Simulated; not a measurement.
## Nudged elastic band run: BH$_{6}$NO

Input file:

```yaml
crystal:
  periodic: [false, false, false]
  atoms:
    - { symbol: B, position_ang: [-0.00552, -0.522752, -0.314795] }
    - { symbol: O, position_ang: [-0.161131, 0.129232, 0.895713] }
    - { symbol: H, position_ang: [-1.057282, 0.008006, 1.249226] }
    - { symbol: "N", position_ang: [1.239967, -0.458931, -0.967401] }
    - { symbol: H, position_ang: [2.037208, 0.051133, -0.584995] }
    - { symbol: H, position_ang: [1.415901, -0.912971, -1.860509] }
    - { symbol: H, position_ang: [-0.923451, -1.150433, -0.826521] }
    - { symbol: H, position_ang: [0.304134, 2.894789, 2.507353] }
    - { symbol: H, position_ang: [0.276273, 2.242726, 2.097526] }
basis:
  gaussian: { orbitals: def2-SVP }
hamiltonian:
  xc: pbe
neb:
  order_check: false
  images: 9
  f_tol: 0.05
  max_iterations: 60
  final_atoms:
    - { symbol: B, position_ang: [0.15332492, 0.52067608, -0.43986649] }
    - { symbol: O, position_ang: [-0.1294869, 0.1563529, 2.32363342] }
    - { symbol: H, position_ang: [-0.97578014, -0.14690249, 1.94526882] }
    - { symbol: "N", position_ang: [1.29685906, -0.13052557, -0.89999776] }
    - { symbol: H, position_ang: [1.29337534, -1.09382818, -1.23638237] }
    - { symbol: H, position_ang: [2.22913285, 0.28254045, -0.86396795] }
    - { symbol: H, position_ang: [-0.92681554, -0.03780535, -0.52043114] }
    - { symbol: H, position_ang: [0.24484876, 1.67687224, -0.05745247] }
    - { symbol: H, position_ang: [-0.05935934, 1.05341892, 1.94479293] }
  initial_path:
    images:
      - { positions_ang: [[-0.00552, -0.522752, -0.314795], [-0.161131, 0.129232, 0.895713], [-1.057282, 0.008006, 1.249226], [1.239967, -0.458931, -0.967401], [2.037208, 0.051133, -0.584995], [1.415901, -0.912971, -1.860509], [-0.923451, -1.150433, -0.826521], [0.304134, 2.894789, 2.507353], [0.276273, 2.242726, 2.097526]] }
      - { positions_ang: [[-0.00544791, -0.42074826, -0.24744659], [-0.13570995, 0.13931001, 1.07080356], [-1.03758396, 0.00020666, 1.42302941], [1.26172108, -0.39610182, -0.91811398], [1.98673759, -0.17921182, -0.64039886], [1.50043073, -0.58623417, -1.70600185], [-0.94376991, -0.92862869, -0.77929621], [0.26461545, 2.60369338, 2.07324438], [0.23510589, 2.0485137, 1.91977715]] }
      - { positions_ang: [[-0.00537582, -0.31874451, -0.18009817], [-0.1102889, 0.14938802, 1.24589412], [-1.01788593, -0.00759267, 1.59683282], [1.28347516, -0.33327264, -0.86882696], [1.93626718, -0.40955665, -0.69580272], [1.58496045, -0.25949735, -1.55149471], [-0.96408882, -0.70682437, -0.73207143], [0.2250969, 2.31259777, 1.63913575], [0.19393878, 1.8543014, 1.7420283]] }
      - { positions_ang: [[-0.00530373, -0.21674077, -0.11274976], [-0.08486785, 0.15946603, 1.42098468], [-0.99818789, -0.01539201, 1.77063622], [1.30522924, -0.27044345, -0.81953994], [1.88579677, -0.63990147, -0.75120658], [1.66949018, 0.06723948, -1.39698756], [-0.98440773, -0.48502006, -0.68484664], [0.18557835, 2.02150215, 1.20502713], [0.15277166, 1.6600891, 1.56427944]] }
      - { positions_ang: [[-0.00523164, -0.11473703, -0.04540134], [-0.05944679, 0.16954404, 1.59607524], [-0.97848985, -0.02319134, 1.94443963], [1.32698332, -0.20761427, -0.77025291], [1.83532636, -0.87024629, -0.80661045], [1.7540199, 0.39397631, -1.24248042], [-1.00472664, -0.26321574, -0.63762185], [0.1460598, 1.73040654, 0.77091851], [0.11160455, 1.46587679, 1.38653059]] }
      - { positions_ang: [[-0.00515955, -0.01273329, 0.02194707], [-0.03402574, 0.17962205, 1.7711658], [-0.95879182, -0.03099068, 2.11824304], [1.3487374, -0.14478509, -0.72096589], [1.78485595, -1.10059112, -0.86201431], [1.83854963, 0.72071313, -1.08797327], [-1.02504555, -0.04141143, -0.59039707], [0.10654125, 1.43931092, 0.33680988], [0.07043744, 1.27166449, 1.20878174]] }
      - { positions_ang: [[0.02653735, 0.09394859, -0.07041564], [-0.05311797, 0.17496822, 1.88165933], [-0.96218948, -0.05417304, 2.0836482], [1.33836173, -0.14193319, -0.75677227], [1.68655983, -1.09923853, -0.93688792], [1.91666627, 0.6330786, -1.04317221], [-1.00539955, -0.04069021, -0.57640388], [0.13420275, 1.48682319, 0.25795741], [0.04447808, 1.22801538, 1.35598398]] }
      - { positions_ang: [[0.05823424, 0.20063046, -0.16277835], [-0.07221021, 0.17031439, 1.99215285], [-0.96558715, -0.0773554, 2.04905335], [1.32798606, -0.13908128, -0.79257864], [1.5882637, -1.09788594, -1.01176153], [1.99478292, 0.54544406, -0.99837114], [-0.98575355, -0.03996899, -0.56241069], [0.16186425, 1.53433545, 0.17910494], [0.01851873, 1.18436626, 1.50318622]] }
      - { positions_ang: [[0.08993113, 0.30731233, -0.25514107], [-0.09130244, 0.16566056, 2.10264637], [-0.96898481, -0.10053777, 2.01445851], [1.3176104, -0.13622938, -0.82838501], [1.48996758, -1.09653335, -1.08663515], [2.07289956, 0.45780952, -0.95357008], [-0.96610755, -0.03924778, -0.54841751], [0.18952575, 1.58184771, 0.10025247], [-0.00744063, 1.14071715, 1.65038845]] }
      - { positions_ang: [[0.12162803, 0.41399421, -0.34750378], [-0.11039467, 0.16100673, 2.2131399], [-0.97238247, -0.12372013, 1.97986367], [1.30723473, -0.13337748, -0.86419138], [1.39167146, -1.09518077, -1.16150876], [2.1510162, 0.37017499, -0.90876901], [-0.94646154, -0.03852656, -0.53442432], [0.21718725, 1.62935998, 0.0214], [-0.03339998, 1.09706804, 1.79759069]] }
      - { positions_ang: [[0.15332492, 0.52067608, -0.43986649], [-0.1294869, 0.1563529, 2.32363342], [-0.97578014, -0.14690249, 1.94526882], [1.29685906, -0.13052557, -0.89999776], [1.29337534, -1.09382818, -1.23638237], [2.22913285, 0.28254045, -0.86396795], [-0.92681554, -0.03780535, -0.52043114], [0.24484876, 1.67687224, -0.05745247], [-0.05935934, 1.05341892, 1.94479293]] }
```

Run as:

```bash
$ dft run input.yaml --threads 1 --pin off --max-ram 2048MiB --backend cpu --events-out ev --progress --plain --runs-dir out
```

Output, in part (warnings, iteration lines):

```
NEB end point (image 0): max|allowed force component| = 2.829e-2 eV/Å (the criterion of neb.relax_end_points is 1.000e-2)
NEB end point (image 10): max|allowed force component| = 5.297e-3 eV/Å (the criterion of neb.relax_end_points is 1.000e-2)
NEB iter   1: max|band force component| = 5.769e1 eV/Å  barrier→ = 14.1515 eV  barrier← = 13.1084 eV  Δτ_max = 0.2000 Å  (273 SCF iters)
NEB iter   2: max|band force component| = 1.597e1 eV/Å  barrier→ = 3.3257 eV  barrier← = 2.2827 eV  Δτ_max = 0.1994 Å  (290 SCF iters)
NEB iter   3: max|band force component| = 7.751e0 eV/Å  barrier→ = 2.7841 eV  barrier← = 1.7411 eV  Δτ_max = 0.2000 Å  (273 SCF iters)
NEB iter   4: max|band force component| = 2.066e0 eV/Å  barrier→ = 2.3607 eV  barrier← = 1.3176 eV  Δτ_max = 0.2000 Å  (279 SCF iters)
NEB iter   5: max|band force component| = 4.616e0 eV/Å  barrier→ = 2.7311 eV  barrier← = 1.6881 eV  Δτ_max = 0.1003 Å  (269 SCF iters)
NEB iter   6: max|band force component| = 2.341e0 eV/Å  barrier→ = 2.6068 eV  barrier← = 1.5638 eV  Δτ_max = 0.1004 Å  (249 SCF iters)
NEB iter   7: max|band force component| = 2.201e0 eV/Å  barrier→ = 2.2939 eV  barrier← = 1.2508 eV  Δτ_max = 0.0998 Å  (256 SCF iters)
NEB iter   8: max|band force component| = 1.482e0 eV/Å  barrier→ = 2.0732 eV  barrier← = 1.0301 eV  Δτ_max = 0.1008 Å  (243 SCF iters)
NEB iter   9: max|band force component| = 8.467e-1 eV/Å  barrier→ = 2.0204 eV  barrier← = 0.9774 eV  Δτ_max = 0.1000 Å  (236 SCF iters)
NEB iter  10: max|band force component| = 5.709e-1 eV/Å  barrier→ = 1.9592 eV  barrier← = 0.9161 eV  CI = image 7  Δτ_max = 0.1985 Å  (243 SCF iters)
NEB iter  11: max|band force component| = 8.972e-1 eV/Å  barrier→ = 2.1658 eV  barrier← = 1.1227 eV  CI = image 7  Δτ_max = 0.0997 Å  (256 SCF iters)
NEB iter  12: max|band force component| = 6.111e-1 eV/Å  barrier→ = 2.1692 eV  barrier← = 1.1261 eV  CI = image 7  Δτ_max = 0.1293 Å  (242 SCF iters)
NEB iter  13: max|band force component| = 9.151e-1 eV/Å  barrier→ = 2.1098 eV  barrier← = 1.0668 eV  CI = image 7  Δτ_max = 0.0649 Å  (245 SCF iters)
NEB iter  14: max|band force component| = 9.382e-1 eV/Å  barrier→ = 2.0771 eV  barrier← = 1.0341 eV  CI = image 7  Δτ_max = 0.1293 Å  (242 SCF iters)
NEB iter  15: max|band force component| = 1.026e0 eV/Å  barrier→ = 2.0118 eV  barrier← = 0.9688 eV  CI = image 7  Δτ_max = 0.1976 Å  (246 SCF iters)
NEB iter  16: max|band force component| = 1.268e0 eV/Å  barrier→ = 1.9059 eV  barrier← = 0.8629 eV  CI = image 7  Δτ_max = 0.1979 Å  (242 SCF iters)
NEB iter  17: max|band force component| = 1.735e0 eV/Å  barrier→ = 1.8613 eV  barrier← = 0.8182 eV  CI = image 8  Δτ_max = 0.2000 Å  (242 SCF iters)
NEB iter  18: max|band force component| = 1.952e0 eV/Å  barrier→ = 1.8955 eV  barrier← = 0.8525 eV  CI = image 6  Δτ_max = 0.1002 Å  (261 SCF iters)
NEB iter  19: max|band force component| = 1.724e0 eV/Å  barrier→ = 1.9912 eV  barrier← = 0.9481 eV  CI = image 6  Δτ_max = 0.1044 Å  (242 SCF iters)
NEB iter  20: max|band force component| = 1.360e0 eV/Å  barrier→ = 2.1558 eV  barrier← = 1.1127 eV  CI = image 6  Δτ_max = 0.0991 Å  (253 SCF iters)
NEB iter  21: max|band force component| = 1.123e0 eV/Å  barrier→ = 2.1581 eV  barrier← = 1.1151 eV  CI = image 6  Δτ_max = 0.1006 Å  (237 SCF iters)
NEB iter  22: max|band force component| = 8.762e-1 eV/Å  barrier→ = 2.0836 eV  barrier← = 1.0405 eV  CI = image 6  Δτ_max = 0.1996 Å  (242 SCF iters)
NEB iter  23: max|band force component| = 3.410e-1 eV/Å  barrier→ = 2.0727 eV  barrier← = 1.0296 eV  CI = image 6  Δτ_max = 0.2000 Å  (241 SCF iters)
NEB iter  24: max|band force component| = 4.629e0 eV/Å  barrier→ = 2.0699 eV  barrier← = 1.0269 eV  CI = image 6  Δτ_max = 0.1020 Å  (230 SCF iters)
NEB iter  25: max|band force component| = 1.331e0 eV/Å  barrier→ = 2.0656 eV  barrier← = 1.0225 eV  CI = image 6  Δτ_max = 0.1932 Å  (235 SCF iters)
NEB iter  26: max|band force component| = 4.180e-1 eV/Å  barrier→ = 2.0608 eV  barrier← = 1.0177 eV  CI = image 6  Δτ_max = 0.1950 Å  (237 SCF iters)
NEB iter  27: max|band force component| = 4.453e0 eV/Å  barrier→ = 2.0576 eV  barrier← = 1.0145 eV  CI = image 6  Δτ_max = 0.1024 Å  (239 SCF iters)
NEB iter  28: max|band force component| = 7.792e-1 eV/Å  barrier→ = 2.0555 eV  barrier← = 1.0124 eV  CI = image 6  Δτ_max = 0.2000 Å  (231 SCF iters)
NEB iter  29: max|band force component| = 4.010e-1 eV/Å  barrier→ = 2.0542 eV  barrier← = 1.0112 eV  CI = image 6  Δτ_max = 0.1283 Å  (214 SCF iters)
NEB iter  30: max|band force component| = 3.058e-1 eV/Å  barrier→ = 2.0531 eV  barrier← = 1.0101 eV  CI = image 6  Δτ_max = 0.1883 Å  (224 SCF iters)
NEB iter  31: max|band force component| = 3.895e-1 eV/Å  barrier→ = 2.0523 eV  barrier← = 1.0093 eV  CI = image 6  Δτ_max = 0.0748 Å  (226 SCF iters)
NEB iter  32: max|band force component| = 1.236e-1 eV/Å  barrier→ = 2.0515 eV  barrier← = 1.0085 eV  CI = image 6  Δτ_max = 0.1003 Å  (217 SCF iters)
NEB iter  33: max|band force component| = 1.274e-1 eV/Å  barrier→ = 2.0506 eV  barrier← = 1.0075 eV  CI = image 6  Δτ_max = 0.0501 Å  (213 SCF iters)
NEB iter  34: max|band force component| = 8.780e-2 eV/Å  barrier→ = 2.0491 eV  barrier← = 1.0060 eV  CI = image 6  Δτ_max = 0.0500 Å  (212 SCF iters)
NEB iter  35: max|band force component| = 1.080e-1 eV/Å  barrier→ = 2.0465 eV  barrier← = 1.0035 eV  CI = image 6  Δτ_max = 0.0250 Å  (213 SCF iters)
NEB iter  36: max|band force component| = 9.550e-2 eV/Å  barrier→ = 2.0444 eV  barrier← = 1.0014 eV  CI = image 6  Δτ_max = 0.0250 Å  (211 SCF iters)
NEB iter  37: max|band force component| = 3.383e-1 eV/Å  barrier→ = 2.0423 eV  barrier← = 0.9992 eV  CI = image 6  Δτ_max = 0.0126 Å  (223 SCF iters)
NEB iter  38: max|band force component| = 5.749e-2 eV/Å  barrier→ = 2.0413 eV  barrier← = 0.9983 eV  CI = image 6  Δτ_max = 0.0251 Å  (214 SCF iters)
NEB iter  39: max|band force component| = 5.872e-2 eV/Å  barrier→ = 2.0398 eV  barrier← = 0.9967 eV  CI = image 6  Δτ_max = 0.0250 Å  (214 SCF iters)
NEB iter  40: max|band force component| = 7.873e-2 eV/Å  barrier→ = 2.0389 eV  barrier← = 0.9958 eV  CI = image 6  Δτ_max = 0.0125 Å  (216 SCF iters)
NEB iter  41: max|band force component| = 7.750e-2 eV/Å  barrier→ = 2.0387 eV  barrier← = 0.9957 eV  CI = image 6  Δτ_max = 0.0250 Å  (214 SCF iters)
NEB iter  42: max|band force component| = 7.998e-2 eV/Å  barrier→ = 2.0387 eV  barrier← = 0.9957 eV  CI = image 6  Δτ_max = 0.0500 Å  (198 SCF iters)
NEB iter  43: max|band force component| = 1.330e-1 eV/Å  barrier→ = 2.0387 eV  barrier← = 0.9957 eV  CI = image 6  Δτ_max = 0.0250 Å  (194 SCF iters)
NEB iter  44: max|band force component| = 8.794e-2 eV/Å  barrier→ = 2.0387 eV  barrier← = 0.9957 eV  CI = image 6  Δτ_max = 0.0500 Å  (188 SCF iters)
NEB iter  45: max|band force component| = 8.833e-2 eV/Å  barrier→ = 2.0387 eV  barrier← = 0.9957 eV  CI = image 6  Δτ_max = 0.1001 Å  (181 SCF iters)
NEB iter  46: max|band force component| = 1.121e-1 eV/Å  barrier→ = 2.0387 eV  barrier← = 0.9957 eV  CI = image 6  Δτ_max = 0.0997 Å  (180 SCF iters)
NEB iter  47: max|band force component| = 1.496e-1 eV/Å  barrier→ = 2.0387 eV  barrier← = 0.9957 eV  CI = image 6  Δτ_max = 0.0501 Å  (179 SCF iters)
NEB iter  48: max|band force component| = 1.570e-1 eV/Å  barrier→ = 2.0387 eV  barrier← = 0.9957 eV  CI = image 6  Δτ_max = 0.0997 Å  (179 SCF iters)
NEB iter  49: max|band force component| = 1.816e-1 eV/Å  barrier→ = 2.0387 eV  barrier← = 0.9957 eV  CI = image 6  Δτ_max = 0.0999 Å  (177 SCF iters)
NEB iter  50: max|band force component| = 1.971e-1 eV/Å  barrier→ = 2.0387 eV  barrier← = 0.9957 eV  CI = image 6  Δτ_max = 0.1003 Å  (178 SCF iters)
NEB iter  51: max|band force component| = 2.149e-1 eV/Å  barrier→ = 2.0387 eV  barrier← = 0.9957 eV  CI = image 6  Δτ_max = 0.0995 Å  (176 SCF iters)
NEB iter  52: max|band force component| = 2.616e-1 eV/Å  barrier→ = 2.0387 eV  barrier← = 0.9957 eV  CI = image 6  Δτ_max = 0.0500 Å  (173 SCF iters)
NEB iter  53: max|band force component| = 2.568e-1 eV/Å  barrier→ = 2.0387 eV  barrier← = 0.9957 eV  CI = image 6  Δτ_max = 0.0949 Å  (174 SCF iters)
NEB iter  54: max|band force component| = 1.892e-1 eV/Å  barrier→ = 2.0387 eV  barrier← = 0.9957 eV  CI = image 6  Δτ_max = 0.0925 Å  (174 SCF iters)
NEB iter  55: max|band force component| = 2.320e-1 eV/Å  barrier→ = 2.0387 eV  barrier← = 0.9957 eV  CI = image 6  Δτ_max = 0.0469 Å  (174 SCF iters)
NEB iter  56: max|band force component| = 1.990e-1 eV/Å  barrier→ = 2.0387 eV  barrier← = 0.9957 eV  CI = image 6  Δτ_max = 0.0235 Å  (171 SCF iters)
NEB iter  57: max|band force component| = 1.782e-1 eV/Å  barrier→ = 2.0387 eV  barrier← = 0.9957 eV  CI = image 6  Δτ_max = 0.0235 Å  (171 SCF iters)
NEB iter  58: max|band force component| = 1.553e-1 eV/Å  barrier→ = 2.0387 eV  barrier← = 0.9957 eV  CI = image 6  Δτ_max = 0.0470 Å  (171 SCF iters)
NEB iter  59: max|band force component| = 1.516e-1 eV/Å  barrier→ = 2.0387 eV  barrier← = 0.9957 eV  CI = image 6  Δτ_max = 0.0949 Å  (169 SCF iters)
NEB iter  60: max|band force component| = 2.876e-1 eV/Å  barrier→ = 2.0387 eV  barrier← = 0.9957 eV  CI = image 6  Δτ_max = 0.0468 Å  (169 SCF iters)
Error: NEB band did not converge after 60 iterations: max|band force component| = 2.88e-1 eV/Å (threshold 5.0e-2); raise `neb.max_iterations` in a new run, which can start from the last band evaluated (`neb.initial_path`, with `crystal.atoms` and `neb.final_atoms` set to its first and last images), …
```

It did not converge within its limit. The band didn't meet its force threshold, so its energies are provisional: the largest band force was still 0.29 eV/Å, and over the last iterations the top stayed at 2.04 eV. Neighbouring images lie up to 2.3 Å apart, so the band is torn or far too coarse. The orbitals stay closed-shell, which can raise the energy where a bond breaks towards radicals; this wasn't checked here.

Final band (atoms are numbered from 1 in the order of the input):

```tsv
image	path coordinate (Å)	energy (eV)	B1–O2 (Å)	H8–H9 (Å)	B1–H8 (Å)
0	0.00	0.00	1.38	0.77	4.44
1	0.77	0.00	1.38	0.77	4.24
2	1.55	0.01	1.38	0.77	3.88
3	2.32	0.03	1.38	0.77	3.46
4	3.10	0.10	1.38	0.77	2.84
5	3.87	0.58	1.40	0.78	2.09
6	4.64	2.04	1.63	1.07	1.41
7	6.95	1.06	2.95	3.14	1.22
8	9.26	1.10	2.71	2.69	1.22
9	11.56	1.19	2.41	2.90	1.23
10	13.86	1.04	2.80	2.12	1.22
```

Time of the run: 10 min on 1 thread of Arm Neoverse V2, on a shared host, peak memory 0.1 GiB.
